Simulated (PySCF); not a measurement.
# C4H5N ((Z)-2-Butenenitrile) at MP2/aug-pc-1

What is the vertical ionisation energy of C4H5N ((Z)-2-Butenenitrile) at MP2/aug-pc-1? The job is set up through a Python script.

Program for the calculation: PySCF 2.14.0.

## (1) The structure to begin with

C4H5N has 10 atoms, charge 0, and is taken as a singlet. SMILES: `C/C=C\C#N`. Geometry: relaxed at GFN2-xTB.

Bond lengths: C1–C2 1.491 Å, C2–C3 1.335 Å, C3–C4 1.408 Å, C4–N5 1.147 Å, C1–H6 1.090 Å, C1–H7 1.090 Å, C1–H8 1.086 Å, C2–H9 1.081 Å, C3–H10 1.081 Å. Some angles: C1–C2–C3 123.9°, C2–C3–C4 122.6°, C3–C4–N5 179.7°, C1–C2–H9 117.2°, C3–C2–H9 118.9°, C2–C1–H6 110.5°, C2–C1–H7 110.4°, C2–C1–H8 111.2°, C2–C3–H10 122.1°, C4–C3–H10 115.3°.

## (2) The energy at MP2/aug-pc-1

File run.py:

```python
from pyscf import gto, mp

mol = gto.M(
    atom='''
C     -1.681403    -1.616642     0.712370
C      0.885450    -0.542484     1.157230
C      1.897002     1.305423    -0.229110
C      0.614785     2.430452    -2.270903
N     -0.418461     3.350031    -3.940325
H     -3.108618    -0.134870     0.806422
H     -1.796865    -2.441337    -1.172103
H     -2.131535    -3.064059     2.096783
H      1.972534    -1.327854     2.698869
H      3.767112     2.041301     0.140766
''',
    unit='bohr',
    charge=0,
    max_memory=1860,
    verbose=3,
    spin=0,
    basis='aug-pc-1',
)

hf = mol.RHF()
hf.conv_tol = 1e-10
hf.kernel()
if not hf.converged:
    hf = hf.newton().run(hf.mo_coeff, hf.mo_occ)

pt = mp.MP2(hf, frozen=5).run()
e_final = pt.e_tot
print(f'total energy: {e_final:.8f} hartree')
```

On the command line:

```bash
OMP_NUM_THREADS=1 python run.py
```

What it wrote:

```text
converged SCF energy = -208.764544993195
E(RMP2) = -209.472061297094  E_corr = -0.707516303899589
E(SCS-RMP2) = -209.460351257702  E_corr = -0.695806264507455
total energy: -209.47206130 hartree
```

It took 6.6 s on 1 thread of AMD EPYC 9R45 (Zen 5), shared host; peak memory 0.94 GiB.

## (3) The doublet cation at the same level

File job.py:

```python
from pyscf import gto, mp

system = gto.M(
    atom='''
C     -0.889760    -0.855490     0.376970
C      0.468560    -0.287070     0.612380
C      1.003850     0.690800    -0.121240
C      0.325330     1.286140    -1.201710
N     -0.221440     1.772760    -2.085130
H     -1.645010    -0.071370     0.426740
H     -0.950860    -1.291900    -0.620250
H     -1.127960    -1.621430     1.109570
H      1.043820    -0.702670     1.428180
H      1.993470     1.080210     0.074490
''',
    verbose=3,
    basis='aug-pc-1',
    spin=1,
    charge=1,
    max_memory=1860,
)

myscf = system.UHF()
myscf.conv_tol = 1e-10
myscf.kernel()
if not myscf.converged:
    myscf = myscf.newton().run(myscf.mo_coeff, myscf.mo_occ)

pt = mp.MP2(myscf, frozen=5).run()
etot = pt.e_tot
print(f'total energy: {etot:.8f} hartree')
```

On the command line:

```bash
OMP_NUM_THREADS=1 python job.py
```

What it wrote:

```text
converged SCF energy = -208.43515123397  <S^2> = 0.91052798  2S+1 = 2.1545561
E(UMP2) = -209.075403460279  E_corr = -0.640252226309116
E(SCS-UMP2) = -209.065841366535  E_corr = -0.630690132565175
total energy: -209.07540346 hartree
```

Wall time 27 s (1 thread of AMD EPYC 9R45 (Zen 5), shared host); peak memory 1.3 GiB.

## (4) Results

Level: MP2/aug-pc-1, 5 core orbitals frozen.

| quantity | value |
| --- | --- |
| singlet C4H5N: total energy | -209.47206 Eh |
| singlet C4H5N: dipole moment (Hartree–Fock density) | 4.51 D |
| singlet C4H5N: HOMO energy (Hartree–Fock orbitals) | -10.34 eV |
| singlet C4H5N: LUMO energy (Hartree–Fock orbitals) | 0.62 eV |
| singlet C4H5N: HOMO–LUMO gap (Hartree–Fock orbitals) | 10.96 eV |
| singlet C4H5N: correlation energy (5 core orbitals frozen) | -707.5 mEh |
| doublet cation: total energy | -209.07540 Eh |
| doublet cation: HOMO energy (Hartree–Fock orbitals) (highest over α and β) | -18.63 eV |
| doublet cation: LUMO energy (Hartree–Fock orbitals) (lowest over α and β) | -7.73 eV |
| doublet cation: correlation energy (5 core orbitals frozen) | -640.3 mEh |
| doublet cation: ⟨S²⟩ of the reference determinant | 0.911 |
| vertical ionisation energy (to the doublet cation) | 10.794 eV |

Removing an electron at fixed nuclei costs 10.79 eV (249 kcal/mol). Mulliken charges (singlet C4H5N) of the mean-field density run from -1.13 on N5 to +0.66 on C4; in a basis this large or diffuse they mean little. ⟨S²⟩ (doublet cation) is 0.91 where a pure doublet has 0.75: the reference is spin-contaminated.
